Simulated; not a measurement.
# triplet SOF2 at 6 levels

Wanted: a comparison of 6 runs (U-wB97X/STO-3G, UBLYP/STO-3G, UCAM-B3LYP/STO-3G, UPBE/STO-3G, UMP2/STO-3G, UCCSDT(Q)/STO-3G) of triplet SOF2. 

The results are computed with an electronic-structure code.

70 further runs of the same task are left out: 9 that didn't finish, 61 set aside as unsound or not needed.

## 1. Starting point

The species is SOF2 (4 atoms), meant as a triplet with charge 0. As SMILES of the parent species, `O=S(F)F`. Geometry: relaxed at PBE0-D4/def2-TZVP. That shape belongs to the parent species and isn't relaxed for this state.

Bond lengths: O1–S2 1.419 Å, S2–F3 1.588 Å, S2–F4 1.588 Å. Angles: O1–S2–F3 106.5°, O1–S2–F4 106.4°, F3–S2–F4 93.0°.

## 2. A single-point energy at U-wB97X/STO-3G (run 1)

input.yaml

```yaml
crystal:
  periodic: [false, false, false]
  atoms:
    - symbol: O
      position_ang: [0.932400, 0.066600, -1.017800]
    - symbol: S
      position_ang: [-0.151300, -0.426200, -0.245700]
    - symbol: F
      position_ang: [-1.124400, 0.804200, 0.000400]
    - symbol: F
      position_ang: [0.343300, -0.444600, 1.263100]
basis:
  gaussian:
    orbitals: STO-3G
hamiltonian:
  xc: {name: wB97X}
magnetization:
  spin_polarized: true
  initial_magnetization: 2
accuracy: high
```

Started as:

```console
$ dft run input.yaml --threads 1 --pin off --max-ram 2610MiB --events-out events.jsonl --progress --plain --runs-dir runs
```

Log:

```text
Warning: RAYON_NUM_THREADS=1 ignored (pool sized by the plan → 1); use --threads N
Functional definition: wB97X
  name "wB97X"
  parameter omega = 0.3/bohr
  parameter cx = 0.157706
  parameter cx1 = 0.726479
  parameter cx2 = 1.04760
  parameter cx3 = -5.70635
  parameter cx4 = 13.2794
  parameter css1 = -4.33879
  parameter css2 = 18.2308
  parameter css3 = -31.7430
  parameter css4 = 17.2901
  parameter cos1 = 2.37031
  parameter cos2 = -11.3995
  parameter cos3 = 6.58405
  parameter cos4 = -3.78132
  exchange = spin_sum(e_x_unif_sr(omega)*poly(b97_u_x, 1 - cx, cx1, cx2, cx3, cx4)) + cx*exact_x_sr(omega)
      + exact_x_lr(omega)
  correlation = spin_sum(e_c_pw_same_spin*poly(b97_u_same, 1, css1, css2, css3, css4))
      + integral(e_c_pw_opposite_spin*poly(b97_u_opposite, 1, cos1, cos2, cos3, cos4))
463 factors; integrals over basis functions are off by at most 2.8e-8 eV
144 factors; integrals over basis functions are off by at most 6.7e-10 eV
mean field evaluation 1: about -18071.8203 eV, gradient 2.3e1 eV
mean field evaluation 2: about -18074.5343 eV, gradient 1.6e1 eV
mean field evaluation 4: about -18076.0394 eV, gradient 1.4e0 eV
mean field evaluation 8: about -18076.1436 eV, gradient 1.1e-1 eV
mean field evaluation 16: about -18076.1443 eV, gradient 2.8e-4 eV
mean field evaluation 32: about -18076.1443 eV, gradient 6.1e-8 eV
mean field -18076.14432346 eV, -664.2860514364 hartree, gradient 5.9e-8 eV, S^2 2.018967; 2 other end points of the search recorded, 0 dependent functions left out
reference -18076.14432277 eV, -664.2860514112 hartree; 22, 20 occupied and 2, 4 virtual orbitals, 463 factors
Total energy: -18076.14432277 eV, -664.2860514112 hartree
```

It took 16 s on 1 thread of Arm Neoverse V1, shared host; peak memory 0.42 GiB.

## 3. The energy at UBLYP/STO-3G (run 2)

run.yaml

```yaml
crystal:
  periodic: [false, false, false]
  atoms:
    - {symbol: O, position_ang: [0.932400, 0.066600, -1.017800]}
    - {symbol: S, position_ang: [-0.151300, -0.426200, -0.245700]}
    - {symbol: F, position_ang: [-1.124400, 0.804200, 0.000400]}
    - {symbol: F, position_ang: [0.343300, -0.444600, 1.263100]}
basis:
  gaussian:
    orbitals: STO-3G
magnetization:
  spin_polarized: true
  initial_magnetization: 2
hamiltonian:
  xc: {name: BLYP}
accuracy: high
```

Started as:

```console
$ dft run run.yaml --threads 1 --pin off --max-ram 2610MiB --events-out events.jsonl --progress --plain --runs-dir runs
```

Log:

```text
Warning: RAYON_NUM_THREADS=1 ignored (pool sized by the plan → 1); use --threads N
Functional definition: BLYP
  name "BLYP"
  parameter beta = 0.0042
  parameter a = 0.04918
  parameter b = 0.132
  parameter c = 0.2533
  parameter d = 0.349
  exchange = b88_x(beta = beta)
  correlation = lyp_c(a = a, b = b, c = c, d = d)
463 factors; integrals over basis functions are off by at most 2.8e-8 eV
mean field evaluation 1: about -18069.0036 eV, gradient 2.6e1 eV
mean field evaluation 2: about -18027.6057 eV, gradient 7.9e1 eV
mean field evaluation 4: about -18072.2220 eV, gradient 1.6e1 eV
mean field evaluation 8: about -18074.0204 eV, gradient 6.9e-2 eV
mean field evaluation 16: about -18074.0128 eV, gradient 1.1e-5 eV
mean field evaluation 32: about -18073.9912 eV, gradient 8.1e-1 eV
mean field -18074.01279903 eV, -664.2077193586 hartree, gradient 3.1e-8 eV, S^2 2.003713; 6 other end points of the search recorded, 0 dependent functions left out
reference -18074.01282237 eV, -664.2077202162 hartree; 22, 20 occupied and 2, 4 virtual orbitals, 463 factors
Total energy: -18074.01282237 eV, -664.2077202162 hartree
```

Wall time 3.9 s (1 thread of Arm Neoverse V1, shared host); peak memory 0.13 GiB.

Runs 3 to 5 aren't shown in full; the table further down has their settings and results.

## 4. A single-point energy at UCCSDT(Q)/STO-3G (run 6)

in.yaml

```yaml
crystal:
  periodic: [false, false, false]
  atoms:
    - {symbol: O, position_ang: [0.932400, 0.066600, -1.017800]}
    - {symbol: S, position_ang: [-0.151300, -0.426200, -0.245700]}
    - {symbol: F, position_ang: [-1.124400, 0.804200, 0.000400]}
    - {symbol: F, position_ang: [0.343300, -0.444600, 1.263100]}
basis:
  gaussian:
    orbitals: STO-3G
magnetization:
  spin_polarized: true
  initial_magnetization: 2
correlation:
  method: ccsdt_q
  frozen_orbitals: {F: 1, O: 1, S: 5}
accuracy: high
scf:
  omitted_lower_state_checks: [cluster_reference, increment]
```

Started as:

```console
$ dft run in.yaml --threads 1 --pin off --max-ram 2610MiB --events-out events.jsonl --progress --plain --runs-dir runs
```

Log:

```text
Warning: RAYON_NUM_THREADS=1 ignored (pool sized by the plan → 1); use --threads N
[... 14 lines left out ...]
8 core orbitals not correlated: weight in the atoms' cores, before any rotation towards them, 1.000 or more for the frozen orbitals, at most 0.000 for the correlated occupied ones
[... 64 lines left out ...]
Total energy: -18035.52018130 eV, -662.7931417482 hartree
Checks for a lower state left out: cluster_reference, increment
```

It took 4.2 s on 1 thread of Arm Neoverse V1, shared host; peak memory 0.17 GiB.

## 5. All runs side by side

```tsv
run	level	frozen core orbitals	energy (Eh)	⟨S²⟩	wall time
1	U-wB97X/STO-3G	–	-664.286051	2.019	16 s
2	UBLYP/STO-3G	–	-664.207720	2.004	3.9 s
3	UCAM-B3LYP/STO-3G	–	-664.199877	2.019	3.9 s
4	UPBE/STO-3G	–	-663.886467	2.004	3.9 s
5	UMP2/STO-3G	8	-662.751298	2.040	1.1 s
6	UCCSDT(Q)/STO-3G	8	-662.793142	2.040	4.2 s
```

## 6. What came out

| quantity | value |
| --- | --- |
| run 6: total energy | -662.79314 Eh |
| run 6: correlation energy (8 core orbitals frozen) | -105.2 mEh |
| run 6: ⟨S²⟩ of the reference determinant | 2.040 |
| run 6: T1 diagnostic | 0.063 |

What this shows: Totals of different functionals can't be ranked against each other. In runs 1, 2, 3, 4, 5, 6 the basis is minimal, so the values are rough. All runs together took 33 s, the longest 16 s.
